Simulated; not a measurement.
The input, for the program:

```yaml
crystal:
  periodic: [false, false, false]
  atoms:
    - {symbol: Si, position_ang: [-0.124629, 0.000001, 1.681959]}
    - {symbol: As, position_ang: [0.057778, 0.000000, -0.667422]}
    - {symbol: H, position_ang: [0.561776, -1.209969, 2.222531]}
    - {symbol: H, position_ang: [0.561775, 1.209971, 2.222530]}
    - {symbol: H, position_ang: [-0.972792, -1.104005, -0.850585]}
    - {symbol: H, position_ang: [-0.972793, 1.104003, -0.850586]}
basis:
  gaussian: {orbitals: cc-pVDZ, point_charges: [{charge: -1.00, position_ang: [5.153, 0.290, -0.459]}]}
total_charge: 1
magnetization: {spin_polarized: false, initial_magnetization: 2}
correlation: {method: mp2, electrons: outside_noble_gas}
scf: {lower_state_search: off}
```

```sh
$ dft run in.yaml --threads 1 --pin off --events-out ev --progress --plain --max-ram 2393MiB
```

Roughly how long does this take on 1 thread of Arm Neoverse V2, shared host, and how much host memory?

0.81 s wall and 0.22 GiB.

```
these checks for a lower state are left out or cut short: stability, starts, cluster_reference, orbital_swaps, neighbouring_geometries, increment
684 factors; integrals over basis functions are off by at most 1.0e-3 eV
mean field evaluation 1: about -68712.0535 eV, gradient 1.1e1 eV
mean field evaluation 2: about -68712.0765 eV, gradient 1.1e1 eV
mean field evaluation 4: about -68713.1137 eV, gradient 1.3e0 eV
mean field evaluation 8: about -68713.1306 eV, gradient 1.7e-3 eV
mean field -68713.13058245 eV, -2525.1609734723 hartree, gradient 2.8e-6 eV, S^2 2.000000; 0 other end points of the search recorded, 0 dependent functions left out
19 core orbitals not correlated: weight in the atoms' cores, before any rotation towards them, 1.000 or more for the frozen orbitals, at most 0.000 for the correlated occupied ones
reference -68713.13058245 eV, -2525.1609734723 hartree; 7, 5 occupied and 39, 41 virtual orbitals, 684 factors
second order -4.70220574 eV of doubles, -0.06412636 eV of singles
Total energy: -68717.89691455 eV, -2525.3361329462 hartree
Checks for a lower state left out: stability, starts, cluster_reference, orbital_swaps, neighbouring_geometries, increment
```
